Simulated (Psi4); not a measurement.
**P4 (SMILES P12P3P1P23) at MP2/def2-SVPD**

Aim: the vertical singlet–triplet gap of P4 at MP2/def2-SVPD, from 2 runs. 

The results are computed with Psi4 1.11.

3 further runs of the same task are left out: 3 set aside as unsound or not needed.

### 1 Starting point

The species is P4 (4 atoms), meant as a singlet with charge 0. As SMILES, `P12P3P1P23`. The coordinates come from a PBE0-D4/def2-TZVP relaxation.

Bond lengths: P1–P2 2.184 Å, P1–P3 2.184 Å, P2–P3 2.184 Å, P1–P4 2.184 Å, P2–P4 2.184 Å, P3–P4 2.184 Å. Some angles: P1–P2–P3 60.0°, P1–P2–P4 60.0°, P3–P2–P4 60.0°, P2–P1–P3 60.0°, P2–P1–P4 60.0°, P3–P1–P4 60.0°, P1–P3–P2 60.0°, P1–P3–P4 60.0°, P2–P3–P4 60.0°, P1–P4–P2 60.0°.

### 2 A single-point energy at MP2/def2-SVPD

Contents of job.in:

```
memory 1.6 GB

molecule geom {
  P
  P 1 2.183836
  P 1 2.183749 2 60.00032
  P 3 2.183747 1 60.00076 2 -70.53034
  symmetry c1
  no_reorient
  no_com
}

set basis def2-SVPD
set reference rhf
set puream true
set e_convergence 1e-09
set d_convergence 1e-08
set scf_type pk
set num_frozen_docc 20
set mp2_type conv

e_tot, wfn = energy("mp2", return_wfn=True)
print_variables()
```

Started as:

```bash
$ psi4 job.in job.out -n 1
```

job.out:

```text
[...]
  Running in c1 symmetry.
[...]
  Nuclear repulsion =  327.132413600121595
[...]
  Multiplicity = 1
[...]
  Nalpha       = 30
  Nbeta        = 30
[...]
    Number of basis functions: 96
[...]
   @RHF iter   1: -1362.54122495449496    6.00948e-02   1.39717e-03 DIIS/ADIIS
[...]
   @RHF iter  10: -1362.55847564755504   -1.59162e-12   1.19976e-09 DIIS
[...]
    Orbital Energies [Eh]
    ---------------------
    Doubly Occupied:
       1A    -79.950249     2A    -79.950221     3A    -79.950218
       4A    -79.950217     5A     -7.518051     6A     -7.517717
       7A     -7.517715     8A     -7.517714     9A     -5.415779
      10A     -5.415115    11A     -5.415113    12A     -5.415112
      13A     -5.413813    14A     -5.413813    15A     -5.413759
      16A     -5.413759    17A     -5.413758    18A     -5.413574
      19A     -5.413573    20A     -5.413572    21A     -1.069173
      22A     -0.718560    23A     -0.718548    24A     -0.718544
      25A     -0.464796    26A     -0.392470    27A     -0.392459
      28A     -0.392454    29A     -0.358688    30A     -0.358685
[...]
  @RHF Final Energy: -1362.55847564755504
   => Energetics <=
    Nuclear Repulsion Energy =            327.1324136001215948
    One-Electron Energy =               -2538.5273410479057929
    Two-Electron Energy =                 848.8364518002291561
    Total Energy =                      -1362.5584756475550421
[...]
 Multipole Moments:
 ------------------------------------------------------------------------------------
     Multipole            Electronic (a.u.)      Nuclear  (a.u.)        Total (a.u.)
 ------------------------------------------------------------------------------------
 L = 1.  Multiply by 2.5417464519 to convert [e a0] to [Debye]
 Dipole X            :         -0.0000017           -0.0000000           -0.0000017
 Dipole Y            :          0.0000127            0.0000000            0.0000127
 Dipole Z            :         -0.0000114            0.0000000           -0.0000114
 Magnitude           :                                                    0.0000171
[...]
	SCS-MP2 Total Energy (a.u.)        : -1363.01803659923507
	SOS-MP2 Total Energy (a.u.)        : -1362.97371724120603
	SCSN-MP2 Total Energy (a.u.)       : -1362.79248185794722
[...]
	SOS-PI-MP2 Total Energy (a.u.)     : -1363.04292417348120
[...]
	MP2 Total Energy (a.u.)            : -1363.03746838301731
[...]
```

Run time: 14 s. Hardware: 1 thread of Intel Xeon at 2.50GHz (Skylake/Cascade Lake), shared host; peak memory 0.53 GiB.

### 3 The triplet, same level

Contents of p4.xyz:

```xyz
4
P4
P     -0.724800    -0.100000     1.119400
P      1.294900     0.109800     0.315700
P     -0.185000    -1.091700    -0.749800
P     -0.385100     1.081900    -0.685200
```

Contents of run.py:

```python
import numpy as np
from ase.calculators.psi4 import Psi4
from ase.io import read

atoms = read('p4.xyz')
calc = Psi4(atoms=atoms, method='mp2', basis='def2-SVPD', memory='1600MB', num_threads=1, charge=0, multiplicity=3, label='psi4-calc', reference='uhf')
calc.psi4.set_options({'puream': True, 'e_convergence': 1e-09, 'd_convergence': 1e-08, 'scf_type': 'pk', 'num_frozen_docc': 20, 'mp2_type': 'conv', 'maxiter': 100})
atoms.calc = calc

print(f'energy: {atoms.get_potential_energy():.6f} eV')
```

Started as:

```bash
$ python run.py
```

psi4-calc.dat:

```text
[...]
  Running in c1 symmetry.
[...]
  Nuclear repulsion =  327.132424195368571
[...]
  Multiplicity = 3
[...]
  Nalpha       = 31
  Nbeta        = 29
[...]
    Number of basis functions: 96
[...]
   @UHF iter   1: -1362.33194169947365    2.69378e-01   2.11769e-03 ADIIS/DIIS
[...]
   @UHF iter  36: -1362.39397785581264   -8.41283e-12   8.29505e-09 DIIS
[...]
   @S^2 Observed:                2.037204805E+00
[...]
    Orbital Energies [Eh]
    ---------------------
    Alpha Occupied:
       1A    -79.956431     2A    -79.956416     3A    -79.954402
       4A    -79.954387     5A     -7.526013     6A     -7.525834
       7A     -7.525496     8A     -7.525382     9A     -5.433665
      10A     -5.433324    11A     -5.422851    12A     -5.422647
      13A     -5.422059    14A     -5.421706    15A     -5.420687
      16A     -5.420626    17A     -5.419384    18A     -5.419256
      19A     -5.419085    20A     -5.419074    21A     -1.101208
      22A     -0.767942    23A     -0.757719    24A     -0.731502
      25A     -0.500134    26A     -0.458738    27A     -0.413588
      28A     -0.411025    29A     -0.387222    30A     -0.376905
      31A     -0.202700
[...]
  @UHF Final Energy: -1362.39397785581264
   => Energetics <=
    Nuclear Repulsion Energy =            327.1324241953685714
    One-Electron Energy =               -2537.9360314256432503
    Two-Electron Energy =                 848.4096293744622699
    Total Energy =                      -1362.3939778558124090
  UHF NO Occupations:
  HONO-2 :   29  A 1.9915809
  HONO-1 :   30  A 1.0000000
[...]
 Multipole Moments:
 ------------------------------------------------------------------------------------
     Multipole            Electronic (a.u.)      Nuclear  (a.u.)        Total (a.u.)
 ------------------------------------------------------------------------------------
 L = 1.  Multiply by 2.5417464519 to convert [e a0] to [Debye]
 Dipole X            :         -0.1472370           -0.0000000           -0.1472370
 Dipole Y            :         -0.1928348           -0.0000000           -0.1928348
 Dipole Z            :          0.0597825            0.0000000            0.0597825
 Magnitude           :                                                    0.2498759
[...]
	SCS-MP2 Total Energy (a.u.)        : -1362.82792349594865
	SOS-MP2 Total Energy (a.u.)        : -1362.78581568278378
	SCSN-MP2 Total Energy (a.u.)       : -1362.61630710932423
[...]
	SOS-PI-MP2 Total Energy (a.u.)     : -1362.85112198727893
[...]
	MP2 Total Energy (a.u.)            : -1362.84683281778371
[...]
```

Standard output:

```text
energy: -37084.951260 eV
```

Run time: 20 s. Hardware: 1 thread of Intel Xeon at 2.50GHz (Skylake/Cascade Lake), shared host; peak memory 0.54 GiB.

### 4 Results

At MP2/def2-SVPD, 20 core orbitals frozen:

| quantity | value |
| --- | --- |
| singlet: total energy | -1363.03747 Eh |
| singlet: HOMO energy (Hartree–Fock orbitals) | -9.76 eV |
| singlet: LUMO energy (Hartree–Fock orbitals) | 2.41 eV |
| singlet: HOMO–LUMO gap (Hartree–Fock orbitals) | 12.17 eV |
| singlet: correlation energy (20 core orbitals frozen) | -479.0 mEh |
| triplet: total energy | -1362.84683 Eh |
| triplet: HOMO energy (Hartree–Fock orbitals) (highest over α and β) | -5.52 eV |
| triplet: LUMO energy (Hartree–Fock orbitals) (lowest over α and β) | -1.53 eV |
| triplet: correlation energy (20 core orbitals frozen) | -452.9 mEh |
| triplet: ⟨S²⟩ of the reference determinant | 2.037 |
| vertical energy of the triplet above the singlet | 5.187 eV |

In words: At this shape the triplet lies 5.19 eV (120 kcal/mol) above the singlet.
